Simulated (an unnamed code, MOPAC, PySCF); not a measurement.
Noncovalent pair: HF (SMILES F) (first 2 atoms) with HF (SMILES F); geometry from B3LYP-D3(BJ)/def2-TZVP.
(charge 0, multiplicity 1):
```xyz
4

F     -0.00194    -0.04565     0.24124
H     -0.53058    -0.70195    -0.14685
F     -0.14213    -0.33612     2.93755
H      0.00303    -0.11432     2.04420
```

| level | interaction energy (kJ/mol) | minus CCSD(T)/CBS(aug-cc-pVTZ, aug-cc-pVQZ) | cost |
|---|---|---|---|
| AM1 | -8.7 | 10.9 | - |
| HF/STO-3G (no counterpoise) | -20.5 | -0.8 | - |
| HF/aug-cc-pVQZ | -16.1 | 3.5 | - |
| PBE/def2-TZVPPD | -19.5 | 0.2 | ×1 |
| PBE-D4/def2-TZVPPD | -20.3 | -0.7 | ×1 |
| BP86/6-31G* (no counterpoise) | -32.0 | -12.3 | - |
| revPBE-D4/def2-TZVPPD | -15.8 | 3.8 | ×0.9 |
| r2SCAN-D3(BJ)/def2-TZVPPD | -21.5 | -1.8 | ×2 |
| B3LYP/3-21G (no counterpoise) | -58.8 | -39.1 | - |
| B3LYP/6-31G* (no counterpoise) | -34.6 | -14.9 | - |
| B3LYP-D3(BJ)/def2-TZVPPD | -20.2 | -0.5 | ×1 |
| M06-2X/6-31G* (no counterpoise) | -32.9 | -13.2 | - |
| B2PLYP-D4/def2-TZVPPD | -19.4 | 0.3 | ×2 |
| MP2/6-31G* (no counterpoise) | -31.3 | -11.6 | - |
| MP2/aug-cc-pVTZ | -17.8 | 1.8 | - |
| MP2/CBS(aug-cc-pVTZ, aug-cc-pVQZ) | -19.1 | 0.6 | - |
| SCS-MP2/aug-cc-pVTZ | -16.3 | 3.4 | - |
| CCSD/aug-cc-pVTZ | -17.6 | 2.0 | - |
| CCSD(T)/aug-cc-pVQZ | -19.2 | 0.5 | ×100* |
| CCSD(T)/CBS(aug-cc-pVTZ, aug-cc-pVQZ) | -19.7 | 0.0 | ×100* |

 The comparison column counts from a level with limits of its own.

The rows run from -58.8 (B3LYP/3-21G (no counterpoise)) to -8.7 kJ/mol (AM1). The dispersion term adds -0.8 in PBE-D4.

Counterpoise-corrected where a basis set is named; no monomer relaxation. Rows marked so take none.

Frozen-core correlation. CBS(a, b) extrapolates the correlation energy as X⁻³ and adds the Hartree–Fock energy of set b. Rows in 3-21G, 6-31G*, STO-3G carry no dispersion term and start afresh at each structure (6-31G* with six Cartesian d functions). MP2/6-31G* freezes PySCF's default core. The state reached by AM1 isn't checked.

Codes used: unnamed code (Gaussian basis) for Hartree–Fock, density functionals and correlated methods; MOPAC for AM1 (differences of heats of formation); PySCF for 3-21G rows, 6-31G* rows, STO-3G rows, the dispersion terms. Values without a source in brackets are computed.

Costs are rough ratios of core time to PBE/def2-TZVPPD (about 1.0 s over the structures, on one shared machine); a dash marks a level with no comparable run of its own. A star marks coupled-cluster runs past 200 virtual orbitals, where the program's memory plan changes under this machine's limit, so their costs aren't comparable with smaller runs.

The unnamed code is an electronic-structure program.
